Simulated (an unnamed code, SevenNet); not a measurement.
**How the lattice parameter c of 1T (CdI2-type) PdTe2 moves with the method**

No measured value is used here.

```json
[
 {"level (code)": "SevenNet-0", "value (Å)": "5.162"},
 {"level (code)": "LDA (unnamed code)", "value (Å)": "5.037"},
 {"level (code)": "PBE (unnamed code)", "value (Å)": "5.210"},
 {"level (code)": "PBE-D4 (unnamed code)", "value (Å)": "5.060"},
 {"level (code)": "PBE0 (unnamed code)", "value (Å)": "5.159"}
]
```

LDA: LDA has no dispersion term either, though it tends to give short spacings of layers, chains or molecules. PBE, PBE0: the cell comes from a level without a dispersion term, which matters for the spacing of layers, chains or molecules. Cutoffs and k meshes differ between the levels. The unnamed code's density-functional and Hartree–Fock values are scalar-relativistic unless marked +SOC, with PAW data made under PBE.

Machine-learned potentials (SevenNet-0) are trained on DFT data: a solid inside that data is no test of them.

The unnamed code is a first-principles code.
